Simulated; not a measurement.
# doublet [CH2Cl2]+ at 6 levels

Wanted: a comparison of 6 runs (U-r2SCAN0/STO-3G, UB3LYP/STO-3G, UBLYP/STO-3G, UPBE0/STO-3G, UCCSDT/STO-3G, UCCSD/STO-3G) of doublet [CH2Cl2]+. 

The results are computed with an electronic-structure code.

**1. Starting point**

[CH2Cl2]+ has 5 atoms, charge +1, and is taken as a doublet. As SMILES of the parent species, `ClCCl`. The shape is that of a PBE0-D4/def2-TZVP optimisation. That shape belongs to the parent species and isn't relaxed for this state.

Bond lengths: Cl1–C2 1.762 Å, C2–Cl3 1.762 Å, C2–H4 1.086 Å, C2–H5 1.086 Å. Angles: Cl1–C2–Cl3 112.9°, Cl1–C2–H4 108.1°, Cl1–C2–H5 108.1°, Cl3–C2–H4 108.1°, Cl3–C2–H5 108.1°, H4–C2–H5 111.4°.

**2. A single-point energy at U-r2SCAN0/STO-3G (run 1)**

The input, input.yaml:

```yaml
crystal:
  periodic: [false, false, false]
  atoms:
    - {symbol: Cl, position_ang: [1.630750, -0.338670, 0.265360]}
    - {symbol: C, position_ang: [-0.101090, -0.082670, 0.062890]}
    - {symbol: Cl, position_ang: [-0.474220, 1.284450, -0.984760]}
    - {symbol: H, position_ang: [-0.525010, -0.976700, -0.384090]}
    - {symbol: H, position_ang: [-0.530410, 0.113600, 1.040610]}
basis:
  gaussian:
    orbitals: STO-3G
accuracy: high
hamiltonian:
  xc: {name: r2SCAN0}
magnetization:
  spin_polarized: true
  initial_magnetization: 1
total_charge: 1
```

Command:

```
$ dft run input.yaml --threads 1 --pin off --max-ram 3480MiB --events-out events.jsonl --progress --plain --runs-dir runs
```

Log:

```text
Warning: RAYON_NUM_THREADS=1 ignored (pool sized by the plan → 1); use --threads N
Functional definition: r2SCAN0
  name "r2SCAN0"
  parameter a = 0.25
  parameter k0 = 0.174
  parameter k1 = 0.065
  parameter a1 = 4.9479
  exchange = (1 - a)*r2scan_x(k0 = k0, k1 = k1, a1 = a1) + a*exact_x
  correlation = r2scan_c
457 factors; integrals over basis functions are off by at most 2.8e-9 eV
mean field evaluation 1: about -25816.9201 eV, gradient 1.3e1 eV
mean field evaluation 2: about -25816.4607 eV, gradient 1.7e1 eV
mean field evaluation 4: about -25818.3060 eV, gradient 1.6e-1 eV
mean field evaluation 8: about -25818.3185 eV, gradient 2.7e-3 eV
mean field evaluation 16: about -25818.3185 eV, gradient 7.9e-6 eV
mean field evaluation 32: about -25818.2607 eV, gradient 6.4e-1 eV
mean field -25818.31851861 eV, -948.8057052741 hartree, gradient 5.4e-9 eV, S^2 0.750949; 3 other end points of the search recorded, 0 dependent functions left out
reference -25818.31851908 eV, -948.8057052913 hartree; 21, 20 occupied and 4, 5 virtual orbitals, 457 factors
Total energy: -25818.31851908 eV, -948.8057052913 hartree
```

Run time: 7.2 s. Hardware: 1 thread of Intel Xeon Platinum 8375C at 2.90GHz (Ice Lake), shared host; peak memory 0.26 GiB.

**3. A single-point energy at UB3LYP/STO-3G (run 2)**

The input, job.yaml:

```yaml
crystal:
  periodic: [false, false, false]
  atoms:
    - {symbol: Cl, position_ang: [1.630750, -0.338670, 0.265360]}
    - {symbol: C, position_ang: [-0.101090, -0.082670, 0.062890]}
    - {symbol: Cl, position_ang: [-0.474220, 1.284450, -0.984760]}
    - {symbol: H, position_ang: [-0.525010, -0.976700, -0.384090]}
    - {symbol: H, position_ang: [-0.530410, 0.113600, 1.040610]}
basis:
  gaussian:
    orbitals: STO-3G
total_charge: 1
magnetization:
  spin_polarized: true
  initial_magnetization: 1
hamiltonian:
  xc: {name: B3LYP}
accuracy: high
```

Command:

```
$ dft run job.yaml --threads 1 --pin off --max-ram 3480MiB --events-out events.jsonl --progress --plain --runs-dir runs
```

Log:

```text
Warning: RAYON_NUM_THREADS=1 ignored (pool sized by the plan → 1); use --threads N
Functional definition: B3LYP
  name "B3LYP"
  parameter a0 = 0.2
  parameter ax = 0.72
  parameter ac = 0.81
  exchange = (1 - a0 - ax)*slater_x + ax*b88_x + a0*exact_x
  correlation = (1 - ac)*vwn_rpa_c + ac*lyp_c
457 factors; integrals over basis functions are off by at most 2.8e-9 eV
mean field evaluation 1: about -25817.2523 eV, gradient 1.2e1 eV
mean field evaluation 2: about -25816.3468 eV, gradient 1.8e1 eV
mean field evaluation 4: about -25818.4717 eV, gradient 1.3e-1 eV
mean field evaluation 8: about -25818.4664 eV, gradient 2.6e-3 eV
mean field evaluation 16: about -25818.4664 eV, gradient 9.0e-6 eV
mean field evaluation 32: about -25818.1352 eV, gradient 2.2e0 eV
mean field -25818.46635295 eV, -948.8111380859 hartree, gradient 7.7e-9 eV, S^2 0.750519; 6 other end points of the search recorded, 0 dependent functions left out
reference -25818.46638092 eV, -948.8111391136 hartree; 21, 20 occupied and 4, 5 virtual orbitals, 457 factors
Total energy: -25818.46638092 eV, -948.8111391136 hartree
```

Wall time 3.9 s (1 thread of Intel Xeon Platinum 8375C at 2.90GHz (Ice Lake), shared host); peak memory 0.16 GiB.

Runs 3 to 5 aren't shown in full; the table further down has their settings and results.

**4. A single-point energy at UCCSD/STO-3G (run 6)**

The input, input.yaml:

```yaml
crystal:
  periodic: [false, false, false]
  atoms:
    - symbol: Cl
      position_ang: [1.630750, -0.338670, 0.265360]
    - symbol: C
      position_ang: [-0.101090, -0.082670, 0.062890]
    - symbol: Cl
      position_ang: [-0.474220, 1.284450, -0.984760]
    - symbol: H
      position_ang: [-0.525010, -0.976700, -0.384090]
    - symbol: H
      position_ang: [-0.530410, 0.113600, 1.040610]
basis:
  gaussian: {orbitals: STO-3G}
scf: {omitted_lower_state_checks: [cluster_reference, increment]}
accuracy: high
correlation: {method: ccsd, frozen_orbitals: {C: 1, Cl: 5, H: 0}}
magnetization: {spin_polarized: true, initial_magnetization: 1}
total_charge: 1
```

Command:

```
$ dft run input.yaml --threads 1 --pin off --max-ram 3480MiB --events-out events.jsonl --progress --plain --runs-dir runs
```

Log, cut to the lines that bear on the results:

```text
Warning: RAYON_NUM_THREADS=1 ignored (pool sized by the plan → 1); use --threads N
Functional definition: HF
  name "HF"
[...]
457 factors; integrals over basis functions are off by at most 2.8e-9 eV
[...]
mean field -25778.27125887 eV, -947.3339956238 hartree, gradient 2.4e-8 eV, S^2 0.752957; 15 other end points of the search recorded, 0 dependent functions left out
11 core orbitals not correlated: weight in the atoms' cores, before any rotation towards them, 1.000 or more for the frozen orbitals, at most 0.000 for the correlated occupied ones
reference -25778.27125887 eV, -947.3339956238 hartree; 10, 9 occupied and 4, 5 virtual orbitals, 457 factors
second order -1.97441014 eV of doubles, -0.00000000 eV of singles
cycle   1  -2.33517628 eV  change   -3.6e-1 eV  update   6.2e-2
[...]
cycle  35  -2.72051594 eV  change  -6.7e-10 eV  update   1.1e-9
Total energy: -25780.99177481 eV, -947.4339727404 hartree
Checks for a lower state left out: cluster_reference, increment
```

Run time: 2.6 s. Hardware: 1 thread of Intel Xeon Platinum 8375C at 2.90GHz (Ice Lake), shared host.

**5. The series**

```csv
run,level,frozen core orbitals,energy (Eh),⟨S²⟩,wall time
1,U-r2SCAN0/STO-3G,–,-948.805705,0.751,7.2 s
2,UB3LYP/STO-3G,–,-948.811139,0.751,3.9 s
3,UBLYP/STO-3G,–,-948.707821,0.750,5.4 s
4,UPBE0/STO-3G,–,-948.512195,0.751,2.7 s
5,UCCSDT/STO-3G,11,-947.439669,0.753,4.8 s
6,UCCSD/STO-3G,11,-947.433973,0.753,2.6 s
```

**6. Outcome**

| quantity | value |
| --- | --- |
| run 6: total energy | -947.43397 Eh |
| run 6: correlation energy (11 core orbitals frozen) | -100.0 mEh |
| run 6: ⟨S²⟩ of the reference determinant | 0.753 |
| run 6: T1 diagnostic | 0.080 |

What this shows: Totals of different functionals can't be ranked against each other. In runs 5, 6 the T1 diagnostic is large, so a single reference may not serve. In runs 1, 2, 3, 4, 5, 6 the basis is minimal, so dipoles, gaps and forces are rough. All runs together took 27 s, the longest 7.2 s.
